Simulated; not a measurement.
The input, for the program:

```yaml
crystal:
  periodic: [false, false, false]
  atoms:
    - {symbol: Se, position_ang: [0.000000, 0.000000, 0.000000]}
    - {symbol: Br, position_ang: [0.000000, 0.000000, 2.381000]}
basis:
  gaussian: {orbitals: aug-cc-pVDZ}
magnetization: {spin_polarized: false, initial_magnetization: 1}
correlation: {active_space: {ras: {orbitals: [6, 1, 37], electrons: 13, max_holes: 2, max_particles: 2}, fixed_orbitals: true}}
scf: {lower_state_search: off}
```

```sh
$ dft run in.yaml --threads 1 --pin off --events-out ev --progress --plain --max-ram 2393MiB
```

Output:

```
these checks for a lower state are left out or cut short: stability, starts, cluster_reference, orbital_swaps, neighbouring_geometries, increment
802 factors; integrals over basis functions are off by at most 7.9e-4 eV
mean field evaluation 1: about -135299.7917 eV, gradient 7.7e0 eV
mean field evaluation 2: about -135299.7918 eV, gradient 7.7e0 eV
mean field evaluation 4: about -135300.2552 eV, gradient 1.1e0 eV
mean field evaluation 8: about -135300.2735 eV, gradient 5.1e-4 eV
mean field -135300.27352579 eV, -4972.1933422536 hartree, gradient 1.3e-6 eV, S^2 0.750000; 0 other end points of the search recorded, 0 dependent functions left out
reference -135300.27352579 eV, -4972.1933422536 hartree; 35, 34 occupied and 37, 38 virtual orbitals, 802 factors
state -135306.43606049 eV, -4972.4198112266 hartree
Total energy: -135306.43606049 eV, -4972.4198112266 hartree
Checks for a lower state left out: stability, starts, cluster_reference, orbital_swaps, neighbouring_geometries, increment
```

Ran on 1 thread of Arm Neoverse V1, shared host: 8.5 s wall, 0.21 GiB peak host memory.
